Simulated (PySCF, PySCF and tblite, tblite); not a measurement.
# i-BuOMe (C₅H₁₂O): conformers and averaged spectra, part 2 of 4

PySCF and tblite. Atoms count from 0. The steps go on from the part before.

## (9) Shieldings, conformer 2: wB97X-D/pcSseg-1 in chloroform

The job: settings as JSON, then the geometry in Å.

```
{"job": {"xc": "wB97X-D", "basis": "pcSseg-1", "solvent": "chloroform", "kind": "nmr", "pop": false}, "charge": 0, "multiplicity": 1}
C      2.274267    -0.930300    -0.188897
O      1.466254    -0.142528    -1.006053
C      0.616006     0.732908    -0.320395
C     -0.579879     0.063160     0.356812
C     -1.375382    -0.766023    -0.641985
C     -1.440598     1.115296     1.043965
H      1.703605    -1.677729     0.395651
H      2.859232    -0.316590     0.525961
H      2.978015    -1.472194    -0.836888
H      0.245633     1.449922    -1.073598
H      1.189080     1.315584     0.432010
H     -0.192151    -0.615837     1.138773
H     -1.826888    -0.118677    -1.413014
H     -0.727139    -1.489331    -1.157806
H     -2.190356    -1.317060    -0.147458
H     -2.290678     0.653631     1.569024
H     -1.852941     1.827488     0.309250
H     -0.864842     1.694600     1.783500
```

The log of the run:

```text
coarse grid: 13960 points
cycle   1  E = -272.7413071072  dE =  6.307e-01  |g| = 5.604e-01  |ddm| = 3.382e+00
cycle   2  E = -272.7407486163  dE =  5.585e-04  |g| = 6.040e-01  |ddm| = 7.555e-01
cycle   3  E = -272.8007309383  dE = -5.998e-02  |g| = 4.629e-02  |ddm| = 4.028e-01
cycle   4  E = -272.8011039745  dE = -3.730e-04  |g| = 1.945e-02  |ddm| = 4.231e-02
cycle   5  E = -272.8011938808  dE = -8.991e-05  |g| = 3.643e-03  |ddm| = 1.835e-02
cycle   6  E = -272.8011973668  dE = -3.486e-06  |g| = 4.792e-04  |ddm| = 3.627e-03
final grid: 131712 points
cycle   7  E = -272.8512455643  dE = -2.854e-04  |g| = 4.086e-03  |ddm| = 4.315e-02
cycle   8  E = -272.8512507354  dE = -5.171e-06  |g| = 1.688e-03  |ddm| = 8.907e-03
cycle   9  E = -272.8512512944  dE = -5.591e-07  |g| = 8.760e-04  |ddm| = 1.970e-03
cycle  10  E = -272.8512514803  dE = -1.859e-07  |g| = 1.987e-04  |ddm| = 1.197e-03
cycle  11  E = -272.8512514882  dE = -7.902e-09  |g| = 7.975e-05  |ddm| = 2.224e-04
cycle  12  E = -272.8512514898  dE = -1.578e-09  |g| = 1.548e-05  |ddm| = 1.165e-04
cycle  13  E = -272.8512514899  dE = -9.118e-11  |g| = 5.296e-06  |ddm| = 3.602e-05
converged SCF energy = -272.8512514899

GIAO shielding tensors (ppm)
atom      isotropic    diamagn.    paramagn.     s11        s22        s33       span
  0 C      127.971     244.753    -116.782     92.203    110.119    181.590     89.387
  1 O      327.897     396.856     -68.958    302.920    323.954    356.817     53.897
  2 C      105.361     246.560    -141.199     74.705     92.176    149.203     74.497
  3 C      159.924     248.134     -88.209    148.259    160.926    170.587     22.328
  4 C      165.459     248.063     -82.604    150.599    160.670    185.107     34.508
  5 C      165.164     246.962     -81.798    150.884    156.512    188.095     37.210
  6 H       27.960      30.783      -2.823     23.430     26.772     33.678     10.248
  7 H       28.568      29.114      -0.546     25.043     25.888     34.774      9.732
  8 H       27.795      27.957      -0.162     23.862     25.118     34.405     10.543
  9 H       28.264      31.648      -3.384     23.606     29.058     32.129      8.523
 10 H       28.318      32.296      -3.979     23.421     29.806     31.727      8.305
 11 H       29.583      33.716      -4.133     25.906     28.734     34.109      8.204
 12 H       31.019      30.844       0.175     27.744     28.371     36.942      9.198
 13 H       29.939      31.178      -1.239     24.575     29.628     35.613     11.038
 14 H       30.494      30.197       0.296     26.406     27.852     37.223     10.817
 15 H       30.327      29.359       0.968     26.099     27.871     37.012     10.913
 16 H       30.927      30.136       0.790     27.310     28.792     36.677      9.367
 17 H       30.585      29.989       0.596     25.888     28.233     37.633     11.744
```

It took 17 s on 1 thread of Arm Neoverse V2, shared host; peak memory 1 GiB.

In short: HOMO -9.16 eV, LUMO 3.34 eV; dipole 1.66 D.

## (10) Single-point energy, conformer 2: B3LYP/def2-TZVP in chloroform

Changed since step 9:

```diff
@@ -1,2 +1,2 @@
-{"job": {"xc": "wB97X-D", "basis": "pcSseg-1", "solvent": "chloroform", "kind": "nmr", "pop": false}, "charge": 0, "multiplicity": 1}
+{"job": {"xc": "B3LYP", "basis": "def2-TZVP", "solvent": "chloroform", "kind": "sp"}, "charge": 0, "multiplicity": 1}
 C      2.274267    -0.930300    -0.188897
```

The log of the run:

```text
coarse grid: 13960 points
cycle   1  E = -272.9962232588  dE =  3.769e-01  |g| = 6.744e-01  |ddm| = 2.814e+00
cycle   2  E = -272.8929040067  dE =  1.033e-01  |g| = 1.003e+00  |ddm| = 1.705e+00
cycle   3  E = -273.0882115984  dE = -1.953e-01  |g| = 1.105e-01  |ddm| = 1.261e+00
cycle   4  E = -273.0900489777  dE = -1.837e-03  |g| = 4.773e-02  |ddm| = 9.684e-02
cycle   5  E = -273.0905495684  dE = -5.006e-04  |g| = 7.392e-03  |ddm| = 3.646e-02
cycle   6  E = -273.0905603636  dE = -1.080e-05  |g| = 2.478e-03  |ddm| = 6.939e-03
cycle   7  E = -273.0905617386  dE = -1.375e-06  |g| = 3.087e-04  |ddm| = 1.696e-03
final grid: 131712 points
cycle   8  E = -273.0834811559  dE = -8.051e-05  |g| = 7.294e-03  |ddm| = 8.910e-02
cycle   9  E = -273.0834739300  dE =  7.226e-06  |g| = 9.258e-03  |ddm| = 1.199e-02
cycle  10  E = -273.0834933400  dE = -1.941e-05  |g| = 1.036e-03  |ddm| = 6.061e-03
cycle  11  E = -273.0834935082  dE = -1.682e-07  |g| = 3.530e-04  |ddm| = 1.108e-03
cycle  12  E = -273.0834935312  dE = -2.295e-08  |g| = 6.343e-05  |ddm| = 3.898e-04
cycle  13  E = -273.0834935319  dE = -7.416e-10  |g| = 2.559e-05  |ddm| = 5.942e-05
converged SCF energy = -273.0834935319
```

It took 14 s on 1 thread of Arm Neoverse V2, shared host; peak memory 1 GiB.

In short: HOMO -7.03 eV, LUMO 0.96 eV; dipole 1.55 D.

## (11) Shieldings, conformer 3: wB97X-D/pcSseg-1 in chloroform

The job: settings as JSON, then the geometry in Å.

```
{"job": {"xc": "wB97X-D", "basis": "pcSseg-1", "solvent": "chloroform", "kind": "nmr", "pop": false}, "charge": 0, "multiplicity": 1}
C      2.566444    -0.156769    -0.292173
O      1.342075     0.206169     0.256449
C      0.342386     0.421366    -0.697295
C     -0.953223     0.808714    -0.000319
C     -0.794067     2.117297     0.766109
C     -1.448667    -0.316274     0.901933
H      2.971194     0.627443    -0.963191
H      2.498149    -1.096329    -0.877130
H      3.278207    -0.310476     0.531327
H      0.186443    -0.495949    -1.304924
H      0.648765     1.224137    -1.402106
H     -1.694150     0.963122    -0.805873
H     -1.737783     2.412905     1.249262
H     -0.026253     2.012231     1.547287
H     -0.484386     2.937249     0.099513
H     -1.614212    -1.244546     0.332364
H     -2.397461    -0.046086     1.390265
H     -0.707310    -0.531774     1.686046
```

The log of the run:

```text
coarse grid: 13960 points
cycle   1  E = -272.7394071296  dE =  6.403e-01  |g| = 5.673e-01  |ddm| = 3.373e+00
cycle   2  E = -272.7361784044  dE =  3.229e-03  |g| = 6.236e-01  |ddm| = 7.660e-01
cycle   3  E = -272.8007925238  dE = -6.461e-02  |g| = 4.307e-02  |ddm| = 4.090e-01
cycle   4  E = -272.8011196969  dE = -3.272e-04  |g| = 1.802e-02  |ddm| = 3.849e-02
cycle   5  E = -272.8011944619  dE = -7.476e-05  |g| = 3.611e-03  |ddm| = 1.618e-02
cycle   6  E = -272.8011978390  dE = -3.377e-06  |g| = 4.806e-04  |ddm| = 3.416e-03
final grid: 131712 points
cycle   7  E = -272.8523264028  dE = -1.791e-04  |g| = 3.944e-03  |ddm| = 4.000e-02
cycle   8  E = -272.8523300244  dE = -3.622e-06  |g| = 2.855e-03  |ddm| = 8.546e-03
cycle   9  E = -272.8523317735  dE = -1.749e-06  |g| = 5.609e-04  |ddm| = 2.206e-03
cycle  10  E = -272.8523318557  dE = -8.220e-08  |g| = 3.080e-04  |ddm| = 1.078e-03
cycle  11  E = -272.8523318735  dE = -1.782e-08  |g| = 4.544e-05  |ddm| = 2.813e-04
cycle  12  E = -272.8523318743  dE = -7.477e-10  |g| = 1.771e-05  |ddm| = 1.087e-04
converged SCF energy = -272.8523318743

GIAO shielding tensors (ppm)
atom      isotropic    diamagn.    paramagn.     s11        s22        s33       span
  0 C      125.285     242.229    -116.944     94.539     98.302    183.013     88.474
  1 O      326.055     400.484     -74.429    309.899    312.994    355.273     45.374
  2 C      105.986     248.053    -142.067     81.901     95.027    141.031     59.131
  3 C      154.112     245.976     -91.864    149.511    151.625    161.200     11.689
  4 C      164.163     246.813     -82.650    144.455    161.887    186.148     41.693
  5 C      164.158     248.274     -84.115    144.438    161.915    186.122     41.684
  6 H       28.226      28.193       0.033     24.256     25.798     34.624     10.369
  7 H       28.235      28.988      -0.753     24.280     25.806     34.619     10.340
  8 H       27.636      27.987      -0.351     23.527     25.077     34.304     10.777
  9 H       28.277      32.983      -4.705     24.797     27.843     32.191      7.393
 10 H       28.269      32.475      -4.206     24.779     27.835     32.192      7.414
 11 H       30.000      31.784      -1.785     26.461     27.535     36.003      9.542
 12 H       30.538      28.916       1.622     26.110     28.499     37.005     10.895
 13 H       30.172      30.418      -0.246     26.041     29.893     34.583      8.542
 14 H       30.488      29.448       1.040     26.260     27.879     37.325     11.066
 15 H       30.478      31.065      -0.587     26.256     27.859     37.321     11.065
 16 H       30.536      30.023       0.514     26.104     28.509     36.996     10.892
 17 H       30.167      31.486      -1.320     26.025     29.904     34.570      8.544
```

Wall time 17 s (1 thread of Arm Neoverse V2, shared host); peak memory 1 GiB.

This run: HOMO -9.24 eV, LUMO 3.31 eV; dipole 1.50 D.

## (12) Single-point energy, conformer 3: B3LYP/def2-TZVP in chloroform

Changed since step 11:

```diff
@@ -1,2 +1,2 @@
-{"job": {"xc": "wB97X-D", "basis": "pcSseg-1", "solvent": "chloroform", "kind": "nmr", "pop": false}, "charge": 0, "multiplicity": 1}
+{"job": {"xc": "B3LYP", "basis": "def2-TZVP", "solvent": "chloroform", "kind": "sp"}, "charge": 0, "multiplicity": 1}
 C      2.566444    -0.156769    -0.292173
```

The log of the run:

```text
coarse grid: 13960 points
cycle   1  E = -272.9938663293  dE =  3.863e-01  |g| = 6.849e-01  |ddm| = 2.787e+00
cycle   2  E = -272.8687591066  dE =  1.251e-01  |g| = 1.058e+00  |ddm| = 1.753e+00
cycle   3  E = -273.0889999816  dE = -2.202e-01  |g| = 1.115e-01  |ddm| = 1.295e+00
cycle   4  E = -273.0909133971  dE = -1.913e-03  |g| = 4.741e-02  |ddm| = 9.574e-02
cycle   5  E = -273.0914012436  dE = -4.878e-04  |g| = 7.396e-03  |ddm| = 3.500e-02
cycle   6  E = -273.0914124488  dE = -1.121e-05  |g| = 2.313e-03  |ddm| = 7.000e-03
cycle   7  E = -273.0914136132  dE = -1.164e-06  |g| = 3.984e-04  |ddm| = 1.680e-03
final grid: 131712 points
cycle   8  E = -273.0846456855  dE = -8.247e-05  |g| = 7.231e-03  |ddm| = 8.030e-02
cycle   9  E = -273.0846393578  dE =  6.328e-06  |g| = 8.929e-03  |ddm| = 1.167e-02
cycle  10  E = -273.0846579199  dE = -1.856e-05  |g| = 7.739e-04  |ddm| = 6.052e-03
cycle  11  E = -273.0846580025  dE = -8.252e-08  |g| = 3.647e-04  |ddm| = 8.510e-04
cycle  12  E = -273.0846580265  dE = -2.405e-08  |g| = 6.870e-05  |ddm| = 3.713e-04
cycle  13  E = -273.0846580274  dE = -8.852e-10  |g| = 2.486e-05  |ddm| = 6.923e-05
converged SCF energy = -273.0846580274
```

Run time: 14 s. Hardware: 1 thread of Arm Neoverse V2, shared host; peak memory 0.99 GiB.

This run: HOMO -7.09 eV, LUMO 0.89 eV; dipole 1.35 D.

## (13) Couplings, conformer 1: B3LYP/pcSseg-1+pcJ-1

The job: settings as JSON, then the geometry in Å.

```
{"job": {"xc": "B3LYP", "basis": {"default": "pcSseg-1", "H": "pcJ-1"}, "nuclei": ["H", "F", "P", "Si", "B"], "kind": "j"}, "charge": 0, "multiplicity": 1}
C      2.813681    -0.136528    -0.156294
O      1.498236    -0.461744    -0.468601
C      0.560044     0.103131     0.397934
C     -0.836201    -0.358166     0.015105
C     -1.880708     0.341005     0.874979
C     -0.954369    -1.874560     0.094561
H      2.993053     0.957407    -0.188225
H      3.468593    -0.617087    -0.897276
H      3.102991    -0.494476     0.853155
H      0.616590     1.212085     0.360978
H      0.774842    -0.189933     1.449883
H     -0.986181    -0.055186    -1.037120
H     -2.898109     0.041573     0.581205
H     -1.755730     0.081068     1.939767
H     -1.816100     1.437096     0.787839
H     -0.176348    -2.355930    -0.513856
H     -1.938465    -2.217283    -0.261111
H     -0.835287    -2.222139     1.135551
```

The log of the run:

```text
coarse grid: 13960 points
cycle   1  E = -272.8116667313  dE =  3.820e-01  |g| = 6.646e-01  |ddm| = 2.993e+00
cycle   2  E = -272.7000048606  dE =  1.117e-01  |g| = 1.009e+00  |ddm| = 1.608e+00
cycle   3  E = -272.9032223273  dE = -2.032e-01  |g| = 1.079e-01  |ddm| = 1.109e+00
cycle   4  E = -272.9050849144  dE = -1.863e-03  |g| = 4.297e-02  |ddm| = 9.784e-02
cycle   5  E = -272.9055050091  dE = -4.201e-04  |g| = 6.413e-03  |ddm| = 3.671e-02
cycle   6  E = -272.9055128449  dE = -7.836e-06  |g| = 2.497e-03  |ddm| = 6.999e-03
final grid: 131712 points
cycle   7  E = -272.9652272807  dE = -4.462e-05  |g| = 8.315e-03  |ddm| = 2.420e-02
cycle   8  E = -272.9652131537  dE =  1.413e-05  |g| = 1.162e-02  |ddm| = 1.482e-02
cycle   9  E = -272.9652429143  dE = -2.976e-05  |g| = 9.612e-04  |ddm| = 9.011e-03
cycle  10  E = -272.9652430857  dE = -1.714e-07  |g| = 2.362e-04  |ddm| = 1.067e-03
cycle  11  E = -272.9652430963  dE = -1.052e-08  |g| = 6.628e-05  |ddm| = 2.376e-04
cycle  12  E = -272.9652430972  dE = -9.611e-10  |g| = 1.592e-05  |ddm| = 5.620e-05
converged SCF energy = -272.9652430972

Indirect spin-spin couplings (Hz)
  i      j    bonds     total        FC       PSO       DSO        SD
  6 H    7 H    2    -12.316   -12.065     2.209    -2.460         -
  6 H    8 H    2     -9.362    -9.174     2.074    -2.263         -
  6 H    9 H    4      0.452     0.267    -1.267     1.452         -
  6 H   10 H    4      0.723     0.856     0.419    -0.552         -
  6 H   12 H    6     -0.163    -0.028     0.742    -0.876         -
  6 H   17 H    6     -0.171    -0.008     0.810    -0.972         -
  7 H    8 H    2    -12.266   -12.017     2.208    -2.457         -
  7 H    9 H    4     -0.819    -0.488     1.480    -1.811         -
  7 H   10 H    4     -0.763    -0.432     1.482    -1.813         -
  7 H   11 H    5     -0.243    -0.084     0.720    -0.878         -
  8 H    9 H    4      0.686     0.851     0.585    -0.750         -
  8 H   10 H    4      0.420     0.210    -1.368     1.578         -
  8 H   12 H    6     -0.154    -0.013     0.769    -0.910         -
  8 H   16 H    6     -0.158     0.001     0.818    -0.977         -
  9 H   10 H    2     -9.472    -9.471     1.435    -1.436         -
  9 H   11 H    3      3.930     3.944     0.036    -0.050         -
  9 H   12 H    4     -0.332    -0.132     1.194    -1.394         -
  9 H   13 H    4     -0.322    -0.251     0.219    -0.290         -
  9 H   15 H    4     -0.718    -0.424     1.416    -1.710         -
  9 H   16 H    4      1.760     1.997     1.510    -1.747         -
  9 H   17 H    4     -0.491    -0.255     1.255    -1.492         -
 10 H   11 H    3     11.603    12.013     2.233    -2.643         -
 10 H   12 H    4     -0.656    -0.447     1.240    -1.448         -
 10 H   14 H    4     -0.315    -0.228     0.329    -0.417         -
 10 H   15 H    4     -0.362    -0.248     0.262    -0.377         -
 10 H   16 H    4     -0.446    -0.231     1.281    -1.496         -
 11 H   12 H    3      4.242     4.324     0.251    -0.334         -
 11 H   13 H    3     15.045    15.434     2.316    -2.705         -
 11 H   14 H    3      3.575     3.639     0.194    -0.259         -
 11 H   15 H    3      3.470     3.523     0.135    -0.187         -
 11 H   16 H    3      3.874     3.930     0.166    -0.221         -
 11 H   17 H    3     14.030    14.416     2.300    -2.687         -
 12 H   13 H    2    -14.446   -14.343     2.250    -2.354         -
 12 H   14 H    2    -14.317   -14.192     2.326    -2.451         -
 12 H   15 H    4     -0.164     0.066     1.276    -1.506         -
 12 H   17 H    4     -0.354    -0.226     0.365    -0.493         -
 13 H   14 H    2    -13.482   -13.377     2.256    -2.361         -
 13 H   15 H    4     -0.516    -0.281     1.267    -1.502         -
 13 H   16 H    4     -0.408    -0.255     0.496    -0.648         -
 14 H   15 H    4      3.228     3.462     1.529    -1.763         -
 14 H   16 H    4     -0.301    -0.064     1.267    -1.503         -
 14 H   17 H    4     -0.437    -0.199     1.314    -1.551         -
 15 H   16 H    2    -13.643   -13.537     2.287    -2.393         -
 15 H   17 H    2    -14.007   -13.932     2.129    -2.204         -
 16 H   17 H    2    -13.858   -13.771     2.224    -2.311         -
```

It took 25 s on 1 thread of Arm Neoverse V2, shared host; peak memory 0.96 GiB.

Key values: HOMO -7.09 eV, LUMO 1.15 eV; dipole 1.06 D.

## (14) Couplings, conformer 2: B3LYP/pcSseg-1+pcJ-1

The job: settings as JSON, then the geometry in Å.

```
{"job": {"xc": "B3LYP", "basis": {"default": "pcSseg-1", "H": "pcJ-1"}, "nuclei": ["H", "F", "P", "Si", "B"], "kind": "j"}, "charge": 0, "multiplicity": 1}
C      2.274267    -0.930300    -0.188897
O      1.466254    -0.142528    -1.006053
C      0.616006     0.732908    -0.320395
C     -0.579879     0.063160     0.356812
C     -1.375382    -0.766023    -0.641985
C     -1.440598     1.115296     1.043965
H      1.703605    -1.677729     0.395651
H      2.859232    -0.316590     0.525961
H      2.978015    -1.472194    -0.836888
H      0.245633     1.449922    -1.073598
H      1.189080     1.315584     0.432010
H     -0.192151    -0.615837     1.138773
H     -1.826888    -0.118677    -1.413014
H     -0.727139    -1.489331    -1.157806
H     -2.190356    -1.317060    -0.147458
H     -2.290678     0.653631     1.569024
H     -1.852941     1.827488     0.309250
H     -0.864842     1.694600     1.783500
```

The log of the run:

```text
coarse grid: 13960 points
cycle   1  E = -272.8102754048  dE =  3.726e-01  |g| = 6.616e-01  |ddm| = 2.999e+00
cycle   2  E = -272.7096484914  dE =  1.006e-01  |g| = 9.817e-01  |ddm| = 1.547e+00
cycle   3  E = -272.9009685259  dE = -1.913e-01  |g| = 1.063e-01  |ddm| = 1.059e+00
cycle   4  E = -272.9027344031  dE = -1.766e-03  |g| = 4.388e-02  |ddm| = 9.951e-02
cycle   5  E = -272.9031701509  dE = -4.357e-04  |g| = 6.924e-03  |ddm| = 3.933e-02
cycle   6  E = -272.9031792743  dE = -9.123e-06  |g| = 2.587e-03  |ddm| = 7.542e-03
final grid: 131712 points
cycle   7  E = -272.9631022274  dE = -4.456e-05  |g| = 8.295e-03  |ddm| = 2.397e-02
cycle   8  E = -272.9630869394  dE =  1.529e-05  |g| = 1.182e-02  |ddm| = 1.534e-02
cycle   9  E = -272.9631179593  dE = -3.102e-05  |g| = 1.022e-03  |ddm| = 9.359e-03
cycle  10  E = -272.9631181488  dE = -1.895e-07  |g| = 2.585e-04  |ddm| = 1.115e-03
cycle  11  E = -272.9631181616  dE = -1.275e-08  |g| = 5.679e-05  |ddm| = 2.584e-04
cycle  12  E = -272.9631181622  dE = -6.469e-10  |g| = 2.015e-05  |ddm| = 5.401e-05
converged SCF energy = -272.9631181622

Indirect spin-spin couplings (Hz)
  i      j    bonds     total        FC       PSO       DSO        SD
  6 H    7 H    2     -9.027    -8.854     1.973    -2.146         -
  6 H    8 H    2    -12.326   -12.114     2.109    -2.321         -
  6 H    9 H    4     -0.993    -0.633     1.691    -2.052         -
  6 H   10 H    4      0.417     0.578     0.476    -0.637         -
  6 H   13 H    6      0.215     0.019    -1.255     1.451         -
  7 H    8 H    2    -13.008   -12.764     2.157    -2.401         -
  7 H    9 H    4     -0.514    -0.221     1.314    -1.607         -
  7 H   10 H    4      0.453     0.170    -1.564     1.846         -
  7 H   13 H    6     -0.168    -0.001     0.809    -0.976         -
  7 H   14 H    6     -0.162     0.008     0.894    -1.064         -
  8 H   10 H    4     -0.655    -0.338     1.420    -1.736         -
  8 H   11 H    5     -0.269    -0.102     0.784    -0.951         -
  8 H   14 H    6     -0.169    -0.006     0.790    -0.953         -
  8 H   17 H    6     -0.157     0.003     0.802    -0.962         -
  9 H   10 H    2    -13.410   -13.353     1.526    -1.583         -
  9 H   11 H    3     12.641    13.056     2.214    -2.628         -
  9 H   13 H    4     -0.379    -0.250     0.333    -0.461         -
  9 H   14 H    4     -0.506    -0.290     1.303    -1.519         -
  9 H   15 H    4     -0.630    -0.424     1.263    -1.469         -
  9 H   17 H    4     -0.318    -0.240     0.279    -0.356         -
 10 H   11 H    3      4.339     4.334    -0.065     0.070         -
 10 H   12 H    4     -0.491    -0.247     1.271    -1.514         -
 10 H   13 H    4     -0.655    -0.362     1.381    -1.674         -
 10 H   14 H    4      1.947     2.183     1.504    -1.740         -
 10 H   15 H    4     -0.500    -0.306     1.185    -1.379         -
 10 H   16 H    4     -0.309    -0.234     0.270    -0.346         -
 11 H   12 H    3     14.231    14.616     2.261    -2.646         -
 11 H   13 H    3      3.305     3.369     0.134    -0.198         -
 11 H   14 H    3      4.008     4.055     0.081    -0.128         -
 11 H   15 H    3      4.237     4.305     0.168    -0.235         -
 11 H   16 H    3     14.351    14.733     2.285    -2.667         -
 11 H   17 H    3      3.531     3.584     0.146    -0.199         -
 12 H   13 H    2    -14.621   -14.560     2.070    -2.131         -
 12 H   14 H    2    -13.791   -13.701     2.223    -2.313         -
 12 H   15 H    4     -0.344    -0.215     0.359    -0.488         -
 12 H   17 H    4     -0.412    -0.175     1.305    -1.542         -
 13 H   14 H    2    -13.410   -13.309     2.259    -2.359         -
 13 H   15 H    4     -0.196     0.036     1.267    -1.499         -
 13 H   16 H    4     -0.516    -0.284     1.244    -1.476         -
 13 H   17 H    4      3.252     3.488     1.516    -1.751         -
 14 H   16 H    4     -0.402    -0.249     0.500    -0.652         -
 14 H   17 H    4     -0.337    -0.100     1.264    -1.500         -
 15 H   16 H    2    -14.276   -14.172     2.251    -2.354         -
 15 H   17 H    2    -14.344   -14.225     2.320    -2.440         -
 16 H   17 H    2    -13.630   -13.529     2.241    -2.342         -
```

Run time: 25 s. Hardware: 1 thread of Arm Neoverse V2, shared host; peak memory 0.97 GiB.

In short: HOMO -7.01 eV, LUMO 1.03 eV; dipole 1.31 D.

(Part 2 of 4 ends here.)
